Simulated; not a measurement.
The volume per atom in a series of structures.

Cell A: EuO (rock salt, Fm-3m), 2 atoms in the cell; metallic (partly filled levels) with PBE; spin state with PBE: net moment 6.9 μB a cell, k-point mesh 12×12×12 on the run's own vectors.
```
CELL_PARAMETERS angstrom
      0.00000     2.53079     2.53079
      2.53079     0.00000     2.53079
      2.53079     2.53079     0.00000
ATOMIC_POSITIONS crystal
  Eu 0.00000 0.00000 0.00000
  O  0.50000 0.50000 0.50000
```

Cell B: EuO (CsCl type, Pm-3m), 2 atoms in the cell; this is a structure built by hand that this text hasn't matched to a measured one; metallic (partly filled levels) with PBE; spin state with PBE: net moment 7.0 μB a cell, k-point mesh 12×12×12 on the run's own vectors.
```xyz
2
Lattice="3.0910 0.0000 0.0000 0.0000 3.0910 0.0000 0.0000 0.0000 3.0910" Properties=species:S:1:pos:R:3 pbc="T T T"
Eu     0.0000     0.0000     0.0000
O      1.5455     1.5455     1.5455
```

Computed with an electronic-structure code (plane waves, PAW), the program's default PAW set. Each column's cells are at rest at that level. No structure search was made; lower ones may exist. The meshes named are those of the closing points.

Values (Å³):

```tsv
system	PBE
A	16.21
B	14.77
```

With PBE the value of A exceeds that of B by 1.44 Å³.

The program is an electronic-structure code.
